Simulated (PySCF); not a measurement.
Gas-phase reaction: CH3COOH → CO2 + CH4

Method: PySCF energies plus ideal-gas RRHO corrections (1 bar). Table values come from the NASA 1993 polynomials. † marks an energy on the PBE0/def2-TZVP geometry and frequencies. MP2 freezes the core. All species are closed-shell singlets. MP2 isn't extrapolated to the basis-set limit.

MP2/def2-SVP† gives ΔH°(298 K) = -62.4 kJ.

### Question
What does PBE0/def2-SVP† give, and where does the table lie?

### Answer
PBE0/def2-SVP†: -25.2 kJ. Table: -35.9 kJ.
